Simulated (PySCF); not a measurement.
Gas-phase reaction: (CH3)2SiF2 + CF4 → Si + 3 H2 + 3 CF2

Computed with PySCF and rigid-rotor harmonic-oscillator thermochemistry at 1 bar. † marks an energy on the PBE0/def2-TZVP geometry and frequencies; other levels use their own. MP2 and CCSD(T) freeze the core. 6-31G* has spherical d functions here. Open shells (unrestricted): Si (multiplicity 3); the rest are closed-shell singlets. Spin-orbit splitting is ignored; it lowers the true energy and changes the entropy of Si. B3LYP is the form with VWN-RPA correlation. MP2 isn't extrapolated to the basis-set limit. CCSD(T) isn't extrapolated to the basis-set limit.

| level | ΔH°(298 K), kJ |
|---|---|
| B3LYP/def2-TZVP† | … |
| BLYP/def2-TZVP† | 1569 |
| CCSD(T)/def2-SVP† | 1643 |
| HF/6-31G* | 1587 |
| HF/def2-TZVP† | … |
| MP2/def2-TZVPP† | 1783 |
| PBE/def2-SVP | … |
| PBE0/def2-QZVP† | 1762 |
| PBE0/def2-SVP† | … |
| r2SCAN/def2-TZVP† | 1758 |
| ωB97X-V/def2-TZVP† | 1737 |

Q: Complete the blanks.

A: 
- B3LYP/def2-TZVP†, ΔH°(298 K), kJ: 1663
- HF/def2-TZVP†, ΔH°(298 K), kJ: 1578
- PBE/def2-SVP, ΔH°(298 K), kJ: 1700
- PBE0/def2-SVP†, ΔH°(298 K), kJ: 1768
